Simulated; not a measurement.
A nudged elastic band was laid between two geometries of C3H5N (9 atoms, charge 0, multiplicity 1).

Level of theory: RKS PBE-D4/def2-SVP.

```
movable images  : 5
climbing image  : yes
spring          : 5.0 eV/Å²
optimiser       : quadratic models (default)
start path      : through a guess of the saddle point
force threshold : 0.03 eV/Å
iteration limit : 60
end points      : relaxed
```

Initial state:

```xyz
9
Properties=species:S:1:pos:R:3
C 0.192 1.031 -0.772
C 0.071 -0.182 0.042
C 0.406 -1.318 0.565
N -1.063 -0.934 0.712
H -0.578 1.016 -1.574
H -0.001 1.942 -0.165
H 1.196 1.116 -1.232
H 1.035 -2.194 0.740
H -1.168 -0.524 1.667
```

Final state:

```xyz
9
Properties=species:S:1:pos:R:3
C 0.319 0.828 -0.646
C 0.364 -0.416 0.208
C -0.540 -1.676 -0.139
N -0.814 -0.895 0.862
H -0.629 0.887 -1.218
H 0.415 1.756 -0.042
H 1.156 0.816 -1.373
H 1.323 -0.615 0.724
H -1.505 -0.732 1.607
```

Q: What changes between the two ends?

A: Bonds broken: C3–H8. Bonds formed: C2–H8.

Q: Give the energies along the band, and the barrier.

A: It converged. The highest image is number 4 of 0 to 6, 44.8 kcal/mol above the first end and 45.4 kcal/mol above the last; the last end lies 0.7 kcal/mol below the first. Neighbouring images differ by up to 1.4 eV, so the band resolves the path poorly. A vibrational analysis at the climbing image gives one clearly imaginary mode, 1103i cm⁻¹: a first-order saddle point. The orbitals stay closed-shell, which can raise the energy where a bond breaks towards radicals; this wasn't checked here.

```tsv
image	path coordinate (Å)	energy (kcal/mol)	C3–H8 (Å)	C2–H8 (Å)
0	0.00	0.0	1.09	2.34
1	0.52	1.6	1.09	2.32
2	1.04	9.5	1.09	2.16
3	1.56	24.3	1.13	1.79
4	2.08	44.8	1.38	1.32
5	2.68	11.4	1.97	1.11
6	3.27	-0.7	2.31	1.11
```

Q: What is the geometry of the highest image?

A: 
```xyz
9
Properties=species:S:1:pos:R:3
C 0.286 0.855 -0.741
C -0.012 -0.363 0.042
C 0.066 -1.726 0.305
N -1.132 -0.877 0.752
H -0.562 1.008 -1.442
H 0.342 1.756 -0.096
H 1.224 0.752 -1.320
H 1.021 -0.819 0.725
H -1.145 -0.633 1.759
```

Run time: 2.1 min on 1 thread of Arm Neoverse V2, with other jobs on the host, peak memory 0.14 GiB.
